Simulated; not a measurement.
**Nudged elastic band run: C2H3FO2**

The input (input.yaml):

```yaml
crystal:
  periodic: [false, false, false]
  atoms:
    - { symbol: O, position_ang: [0.593983, 1.227237, 0.034629] }
    - { symbol: C, position_ang: [0.252398, -0.056318, 0.14294] }
    - { symbol: O, position_ang: [1.141696, -0.773981, 0.816577] }
    - { symbol: C, position_ang: [-0.852347, -0.576843, -0.360991] }
    - { symbol: F, position_ang: [-1.687575, 0.244692, -1.023429] }
    - { symbol: H, position_ang: [-0.066904, 1.704741, -0.448966] }
    - { symbol: H, position_ang: [1.865138, -0.220875, 1.07428] }
    - { symbol: H, position_ang: [-1.154289, -1.605752, -0.29084] }
basis:
  gaussian: { orbitals: def2-SVP }
hamiltonian:
  xc: hf
neb:
  order_check: false
  images: 5
  f_tol: 0.03
  max_iterations: 60
  final_atoms:
    - { symbol: O, position_ang: [0.17579889, 1.39158925, 0.08327443] }
    - { symbol: C, position_ang: [0.13254221, 0.05292843, 0.04036145] }
    - { symbol: O, position_ang: [1.25740539, -0.58130006, 0.41739216] }
    - { symbol: C, position_ang: [-0.92774391, -0.62668629, -0.34213119] }
    - { symbol: F, position_ang: [-2.00573568, -0.02374504, -0.8153017] }
    - { symbol: H, position_ang: [0.91878362, 1.70612071, -0.41460468] }
    - { symbol: H, position_ang: [1.52490947, -0.27438132, 1.27358995] }
    - { symbol: H, position_ang: [-0.98385998, -1.70162468, -0.2983804] }
  initial_path:
    images:
      - { positions_ang: [[0.593983, 1.227237, 0.034629], [0.252398, -0.056318, 0.14294], [1.141696, -0.773981, 0.816577], [-0.852347, -0.576843, -0.360991], [-1.687575, 0.244692, -1.023429], [-0.066904, 1.704741, -0.448966], [1.865138, -0.220875, 1.07428], [-1.154289, -1.605752, -0.29084]] }
      - { positions_ang: [[0.60692615, 1.2019149, -0.10884324], [0.23712384, -0.05682645, 0.09530829], [1.10293, -0.74645985, 0.82679434], [-0.85027711, -0.59230558, -0.37669659], [-1.71133052, 0.15612199, -1.10521748], [0.04340632, 1.7452785, -0.19481027], [1.84681214, -0.16328665, 1.04400528], [-1.18349083, -1.60153585, -0.23634033]] }
      - { positions_ang: [[0.61986931, 1.17659279, -0.25231548], [0.22184968, -0.0573349, 0.04767658], [1.06416401, -0.71893869, 0.83701169], [-0.84820723, -0.60776817, -0.39240218], [-1.73508603, 0.06755197, -1.18700596], [0.15371665, 1.78581599, 0.05934546], [1.82848628, -0.10569829, 1.01373055], [-1.21269266, -1.5973197, -0.18184066]] }
      - { positions_ang: [[0.63281246, 1.15127069, -0.39578772], [0.20657552, -0.05784335, 4.487e-05], [1.02539801, -0.69141754, 0.84722903], [-0.84613734, -0.62323075, -0.40810777], [-1.75884155, -0.02101804, -1.26879444], [0.26402697, 1.82635349, 0.31350118], [1.81016042, -0.04810994, 0.98345583], [-1.2418945, -1.59310355, -0.12734099]] }
      - { positions_ang: [[0.4804746, 1.23137688, -0.23610033], [0.18189775, -0.02091943, 0.01348373], [1.10273381, -0.65471171, 0.70395007], [-0.87333953, -0.6243826, -0.38611558], [-1.84113959, -0.02192704, -1.11763019], [0.48227918, 1.78627589, 0.07079923], [1.71507677, -0.12353373, 1.0801672], [-1.15588299, -1.62927726, -0.18435413]] }
      - { positions_ang: [[0.32813674, 1.31148307, -0.07641295], [0.15721998, 0.0160045, 0.02692259], [1.1800696, -0.61800589, 0.56067112], [-0.90054172, -0.62553444, -0.36412339], [-1.92343764, -0.02283604, -0.96646595], [0.7005314, 1.7461983, -0.17190273], [1.61999312, -0.19895753, 1.17687857], [-1.06987149, -1.66545097, -0.24136726]] }
      - { positions_ang: [[0.17579889, 1.39158925, 0.08327443], [0.13254221, 0.05292843, 0.04036145], [1.25740539, -0.58130006, 0.41739216], [-0.92774391, -0.62668629, -0.34213119], [-2.00573568, -0.02374504, -0.8153017], [0.91878362, 1.70612071, -0.41460468], [1.52490947, -0.27438132, 1.27358995], [-0.98385998, -1.70162468, -0.2983804]] }
```

Launched with:

```bash
$ dft run input.yaml --threads 1 --pin off --max-ram 2048MiB --backend cpu --events-out ev --progress --plain --runs-dir out
```

Output, in part (warnings, iteration lines, the closing report on the highest movable image, with atoms numbered from 0):

```
NEB end point (image 0): max|allowed force component| = 5.872e-3 eV/Å (the criterion of neb.relax_end_points is 1.000e-2)
NEB end point (image 6): max|allowed force component| = 3.899e-3 eV/Å (the criterion of neb.relax_end_points is 1.000e-2)
NEB iter   1: max|band force component| = 7.680e1 eV/Å  barrier→ = 12.0160 eV  barrier← = 11.8274 eV  Δτ_max = 0.1875 Å  (239 SCF iters)
NEB iter   2: max|band force component| = 3.152e1 eV/Å  barrier→ = 4.6352 eV  barrier← = 4.4465 eV  Δτ_max = 0.2000 Å  (176 SCF iters)
NEB iter   3: max|band force component| = 1.084e1 eV/Å  barrier→ = 1.5756 eV  barrier← = 1.3869 eV  Δτ_max = 0.1880 Å  (165 SCF iters)
NEB iter   4: max|band force component| = 4.607e0 eV/Å  barrier→ = 1.2288 eV  barrier← = 1.0401 eV  Δτ_max = 0.1394 Å  (166 SCF iters)
NEB iter   5: max|band force component| = 2.488e0 eV/Å  barrier→ = 0.7513 eV  barrier← = 0.5626 eV  Δτ_max = 0.1632 Å  (164 SCF iters)
NEB iter   6: max|band force component| = 1.161e0 eV/Å  barrier→ = 0.4982 eV  barrier← = 0.3096 eV  Δτ_max = 0.1267 Å  (161 SCF iters)
NEB iter   7: max|band force component| = 5.162e-1 eV/Å  barrier→ = 0.3773 eV  barrier← = 0.1887 eV  Δτ_max = 0.0405 Å  (165 SCF iters)
NEB iter   8: max|band force component| = 4.705e-1 eV/Å  barrier→ = 0.3633 eV  barrier← = 0.1746 eV  CI = image 4  Δτ_max = 0.1124 Å  (169 SCF iters)
NEB iter   9: max|band force component| = 3.327e-1 eV/Å  barrier→ = 0.3517 eV  barrier← = 0.1630 eV  CI = image 4  Δτ_max = 0.0677 Å  (166 SCF iters)
NEB iter  10: max|band force component| = 3.101e-1 eV/Å  barrier→ = 0.3504 eV  barrier← = 0.1617 eV  CI = image 4  Δτ_max = 0.1952 Å  (162 SCF iters)
NEB iter  11: max|band force component| = 9.464e-1 eV/Å  barrier→ = 0.3537 eV  barrier← = 0.1650 eV  CI = image 3  Δτ_max = 0.1000 Å  (163 SCF iters)
NEB iter  12: max|band force component| = 3.171e-1 eV/Å  barrier→ = 0.3426 eV  barrier← = 0.1539 eV  CI = image 4  Δτ_max = 0.0907 Å  (164 SCF iters)
NEB iter  13: max|band force component| = 2.109e-1 eV/Å  barrier→ = 0.3493 eV  barrier← = 0.1606 eV  CI = image 4  Δτ_max = 0.1167 Å  (162 SCF iters)
NEB iter  14: max|band force component| = 4.244e-1 eV/Å  barrier→ = 0.3505 eV  barrier← = 0.1618 eV  CI = image 4  Δτ_max = 0.0597 Å  (166 SCF iters)
NEB iter  15: max|band force component| = 1.524e-1 eV/Å  barrier→ = 0.3505 eV  barrier← = 0.1618 eV  CI = image 4  Δτ_max = 0.0288 Å  (165 SCF iters)
NEB iter  16: max|band force component| = 9.157e-2 eV/Å  barrier→ = 0.3504 eV  barrier← = 0.1617 eV  CI = image 4  Δτ_max = 0.0048 Å  (151 SCF iters)
NEB iter  17: max|band force component| = 6.794e-2 eV/Å  barrier→ = 0.3503 eV  barrier← = 0.1616 eV  CI = image 4  Δτ_max = 0.0242 Å  (128 SCF iters)
NEB iter  18: max|band force component| = 1.025e-1 eV/Å  barrier→ = 0.3503 eV  barrier← = 0.1617 eV  CI = image 4  Δτ_max = 0.0121 Å  (165 SCF iters)
NEB iter  19: max|band force component| = 4.337e-2 eV/Å  barrier→ = 0.3504 eV  barrier← = 0.1617 eV  CI = image 4  Δτ_max = 0.0041 Å  (163 SCF iters)
NEB iter  20: max|band force component| = 2.096e-2 eV/Å  barrier→ = 0.3503 eV  barrier← = 0.1617 eV  CI = image 4  Δτ_max = 0.0000 Å  (299 SCF iters)
Total energy: -8880.11836414 eV, -326.3383307216 hartree
Atom 0 at     0.426135     1.281074    -0.503028 Å, force    -0.003628     0.002641     0.001547 eV/Å
Atom 1 at     0.214494     0.016953    -0.106723 Å, force     0.006836    -0.008024     0.008080 eV/Å
Atom 2 at     1.244910    -0.624669     0.479191 Å, force    -0.007280     0.006137     0.000860 eV/Å
Atom 3 at    -0.904079    -0.629738    -0.361345 Å, force    -0.000031    -0.000243    -0.005780 eV/Å
Atom 4 at    -1.911515    -0.055404    -0.994675 Å, force    -0.000196     0.000974     0.000340 eV/Å
Atom 5 at     0.606231     1.853085     0.229091 Å, force     0.001668    -0.002087    -0.002506 eV/Å
Atom 6 at     1.469742    -0.231845     1.310372 Å, force     0.002494    -0.000464    -0.003074 eV/Å
Atom 7 at    -1.053818    -1.666556    -0.108684 Å, force     0.000136     0.001066     0.000533 eV/Å
Dipole moment:     0.264506     0.139646     0.713612 e Å
```

The forces met the threshold. A vibrational analysis at the climbing image gives one clearly imaginary mode, 279i cm⁻¹: a first-order saddle point.

Final band (atoms are numbered from 1 in the order of the input):

```
image  path coordinate (Å)  energy (kcal/mol)  dihedral H6–O1–C2–O3 (°)
    0                 0.00                0.0                      -180
    1                 0.41                0.8                      -162
    2                 0.82                4.2                      -128
    3                 1.23                7.2                       -94
    4                 1.64                8.1                       -64
    5                 2.26                6.5                        -7
    6                 2.89                4.4                        54
```

Time of the run: 100 s on 1 thread of Arm Neoverse V2, on a shared host, peak memory 0.15 GiB.
